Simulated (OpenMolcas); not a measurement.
# C5H8 (spiropentane): CCSD(T)/ANO-XS-VDZ (DKH2)

Aim: the energy change on altering one bond length of C5H8 (spiropentane) at CCSD(T)/ANO-XS-VDZ (DKH2), from 2 runs. 

The results are computed with OpenMolcas 26.06.

## (1) The system as given

C5H8: 13 atoms, total charge 0, spin state singlet. As SMILES, `C1CC12CC2`. The coordinates come from a GFN2-xTB relaxation.

Bond lengths: C1–C2 1.514 Å, C1–C3 1.478 Å, C2–C3 1.478 Å, C3–C4 1.478 Å, C3–C5 1.478 Å, C4–C5 1.514 Å, C1–H6 1.081 Å, C1–H7 1.081 Å, C2–H8 1.081 Å, C2–H9 1.081 Å, C4–H10 1.081 Å, C4–H11 1.081 Å, C5–H12 1.081 Å, C5–H13 1.081 Å. Some angles: C1–C2–C3 59.2°, C2–C1–C3 59.2°, C1–C3–C2 61.6°, C1–C3–C4 137.6°, C1–C3–C5 137.6°, C2–C3–C4 137.5°, C2–C3–C5 137.5°, C4–C3–C5 61.6°, C3–C4–C5 59.2°, C3–C5–C4 59.2°.

## (2) A single-point energy at CCSD(T)/ANO-XS-VDZ (DKH2)

The input, job.inp:

```
&GATEWAY
Coord
13
angstrom
C       -0.633700       0.282750       1.305530
C       -1.021880      -0.941280       0.503550
C        0.000380       0.000530       0.000490
C        1.368010      -0.070480      -0.555690
C        0.288030       0.729290      -1.252960
H       -0.053790       0.139370       2.206240
H       -1.344250       1.094330       1.371890
H       -1.993700      -0.953040       0.030880
H       -0.703750      -1.909020       0.863870
H        1.693820      -0.993430      -1.013800
H        2.160250       0.469120      -0.056700
H       -0.112210       0.344250      -2.180120
H        0.352800       1.807610      -1.223180
Basis
ANO-XS-VDZ
Group
NoSym
&SEWARD
Relativistic
R02E00
&SCF
PrOrbitals
1 1
&RASSCF
FileOrb
$Project.ScfOrb
Spin
1
Nactel
0 0 0
Inactive
19
Ras2
0
OutOrbitals
Canonical
OrbListing
Nothing
&MOTRA
JobIph
Frozen
5
&CCSDT
CCT
Triples
2
Iterations
50
Extrapolation
5 4
```

Started as:

```bash
$ export MOLCAS_MEM=1860
$ pymolcas job.inp > job.log
```

The log of the run:

```text
--- Start Module: gateway ---
[...]
--- Stop Module: gateway /rc=_RC_ALL_IS_WELL_ ---
[...]
      Basis functions           61
[...]
       Convergence after  10 Iterations
[...]
::    Total SCF energy                               -193.8977816855
[...]
      Total spin, S                                     0.0000000000
[...]
      Number of active orbitals                  0
[...]
      Spin quantum number                      0.0
[...]
      Active orbitals                            0
[...]
      Number of CSFs                             1
[...]
      Number of root(s) required                 1
[...]
      Convergence after  4 iterations
[...]
      Natural orbitals and occupation numbers for root  1
      ************************************************************************************************************************
      *                                                    Final results                                                     *
      ************************************************************************************************************************
[...]
::    RASSCF root number  1 Total energy:   -193.89778169
[...]
      Total electronic charge=   38.000000
      Total            charge=   -0.000000
[...]
      Dipole Moment (debye):
      Origin of the operator (angstrom)=    0.0001    0.0001    0.0001
                   X=  2.6710E-05               Y= -2.2080E-04               Z=  4.1230E-05           Total=  2.2620E-04
      Quadrupole Moment (debye*angstrom):
[...]
--- Start Module: motra ---
[...]
      *** WARNING: Default frozen orbitals is overwritten by user input.
      *** Default values:   5
[...]
--- Stop Module: motra /rc=_RC_ALL_IS_WELL_ ---
--- Start Module: ccsdt ---
[...]
      Convergence after                    13  Iterations
      Total energy (diff) :    -194.38959372      -0.00000006
[...]
 METHOD                       : CCSD+T(CCSD)+<T3(1)WT1> = CCSD(T)
[...]
       CCSD     =      -194.3895937190411
[...]
--- Stop Module: ccsdt /rc=_RC_ALL_IS_WELL_ ---
[...]
```

Wall time 20 s (1 thread of Arm Neoverse V1, shared host); peak memory 0.4 GiB.

## (3) The distorted shape at the same level

The input, job.input:

```
&GATEWAY
 Coord
 13
 angstrom
 C       -0.147793       0.288630       1.541864
 C       -0.535973      -0.935400       0.739884
 C        0.486287       0.006410       0.236824
 C        1.853917      -0.064600      -0.319356
 C        0.773937       0.735170      -1.016626
 H        0.432117       0.145250       2.442574
 H       -0.858343       1.100210       1.608224
 H       -1.993700      -0.953040       0.030880
 H       -0.217843      -1.903140       1.100204
 H        2.179727      -0.987550      -0.777466
 H        2.646157       0.475000       0.179634
 H        0.373697       0.350130      -1.943786
 H        0.838707       1.813490      -0.986846
 Basis = ANO-XS-VDZ
 Group = NoSym

&SEWARD
 Relativistic = R02E00

&SCF
 PrOrbitals = 1 1

&RASSCF
 FileOrb = $Project.ScfOrb
 Spin = 1
 Nactel = 0 0 0
 Inactive = 19
 Ras2 = 0
 OutOrbitals = Canonical
 OrbListing = Nothing

&MOTRA
 JobIph
 Frozen = 5

&CCSDT
 CCT
 Triples = 2
 Iterations = 50
 Extrapolation = 5 4
```

Started as:

```bash
$ export MOLCAS_MEM=1860
$ pymolcas job.input > job.log
```

The log of the run:

```text
--- Start Module: gateway ---
[...]
--- Stop Module: gateway /rc=_RC_ALL_IS_WELL_ ---
[...]
      Basis functions           61
[...]
       Convergence after  11 Iterations
[...]
::    Total SCF energy                               -193.8125790880
[...]
      Total spin, S                                     0.0000000000
[...]
      Number of active orbitals                  0
[...]
      Spin quantum number                      0.0
[...]
      Active orbitals                            0
[...]
      Number of CSFs                             1
[...]
      Number of root(s) required                 1
[...]
      Convergence after  4 iterations
[...]
      Natural orbitals and occupation numbers for root  1
      ************************************************************************************************************************
      *                                                    Final results                                                     *
      ************************************************************************************************************************
[...]
::    RASSCF root number  1 Total energy:   -193.81257909
[...]
      Total electronic charge=   38.000000
      Total            charge=   -0.000000
[...]
      Dipole Moment (debye):
      Origin of the operator (angstrom)=    0.4788    0.0059    0.2330
                   X=  7.3569E-01               Y=  2.4854E-01               Z=  2.0460E-01           Total=  8.0304E-01
      Quadrupole Moment (debye*angstrom):
[...]
--- Start Module: motra ---
[...]
      *** WARNING: Default frozen orbitals is overwritten by user input.
      *** Default values:   5
[...]
--- Stop Module: motra /rc=_RC_ALL_IS_WELL_ ---
--- Start Module: ccsdt ---
[...]
      Convergence after                    14  Iterations
      Total energy (diff) :    -194.32131049      -0.00000005
[...]
 METHOD                       : CCSD+T(CCSD)+<T3(1)WT1> = CCSD(T)
[...]
       CCSD     =      -194.3213104867368
[...]
--- Stop Module: ccsdt /rc=_RC_ALL_IS_WELL_ ---
[...]
```

It took 22 s on 1 thread of Arm Neoverse V1, shared host; peak memory 0.4 GiB.

## (4) Results

At CCSD(T)/ANO-XS-VDZ (DKH2), 5 core orbitals frozen:

| quantity | value |
| --- | --- |
| first shape: total energy | -194.40189 Eh |
| first shape: dipole moment (mean-field density) | 0.00 D |
| first shape: HOMO energy (Hartree–Fock orbitals) | -10.72 eV |
| first shape: LUMO energy (Hartree–Fock orbitals) | 6.47 eV |
| first shape: HOMO–LUMO gap (Hartree–Fock orbitals) | 17.19 eV |
| first shape: correlation energy (5 core orbitals frozen) | -504.1 mEh |
| first shape: (T) correction | -12.30 mEh |
| distorted shape: total energy | -194.33522 Eh |
| distorted shape: dipole moment (mean-field density) | 0.80 D |
| distorted shape: HOMO energy (Hartree–Fock orbitals) | -10.57 eV |
| distorted shape: LUMO energy (Hartree–Fock orbitals) | 4.00 eV |
| distorted shape: HOMO–LUMO gap (Hartree–Fock orbitals) | 14.57 eV |
| distorted shape: correlation energy (5 core orbitals frozen) | -522.6 mEh |
| distorted shape: (T) correction | -13.91 mEh |
| energy change with the C2–H8 bond stretched from 1.081 to 1.621 Å | 1.814 eV |

In words: With the C2–H8 bond stretched from 1.081 to 1.621 Å the energy rises by 1.81 eV (42 kcal/mol). The first shape isn't relaxed at this level, so the change isn't measured from a minimum. The triples (first shape) make up 2.4 % of the correlation energy. Mulliken charges (distorted shape) of the mean-field density run from -0.35 on C4 to +0.20 on H7; they depend strongly on the basis. The triples (distorted shape) make up 2.7 % of the correlation energy.
